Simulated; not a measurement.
System: C4H3O (charge 0, doublet). It need not be the lowest isomer of its formula. 
Structure (B3LYP-D3(BJ)/def2-TZVP minimum search):
```
C
C 1 1.3541
H 2 1.0744 1 134.70
H 1 1.0774 2 126.30 3 0.00
O 2 1.3837 3 115.79 1 -180.00
C 5 1.3270 2 105.68 3 180.00
C 6 1.3513 5 114.05 2 0.00
H 7 1.0745 6 128.18 5 -180.00
```
Charge 0, spin multiplicity 2.

Property: atomisation energy (electronic, to ground-state atoms), in kJ/mol. Valence correlation only, unless marked. Open shells are spin-unrestricted. No spin-orbit coupling. No relativistic terms. The coupled-cluster limit lacks core correlation, which all-electron functionals hold. CBS(X,Y): correlation extrapolated as X^-3; Hartree-Fock from the larger set. The bracket is a focal-point correction in the basis named.

```
level                                                     program  atomisation energy (kJ/mol)
-------------------------------------------------  --------------  ---------------------------
HF/cc-pVQZ                                                unnamed                       2562.9
PBE/def2-TZVPD                                            unnamed                       3800.4
BLYP/def2-TZVPD                                           unnamed                       3622.4
revPBE-D4/def2-TZVPD                              unnamed + dftd4                       3696.5
HSE06-D3(BJ)/def2-TZVPD                           unnamed + dftd3                       3704.0
HSE06/def2-TZVPD                                          unnamed                       3694.9
wB97M-V/def2-TZVPD                                        unnamed                       3635.7
CCSD/STO-3G                                               unnamed                       3476.7
CCSD/cc-pVTZ                                              unnamed                       3427.3
RI-MP2/CBS(cc-pVTZ,cc-pVQZ)+[CCSD(T)-MP2]/cc-pVTZ         unnamed                       3611.5
```

The UHF reference is spin-contaminated (<S^2> 0.32 over the pure value in the largest basis).
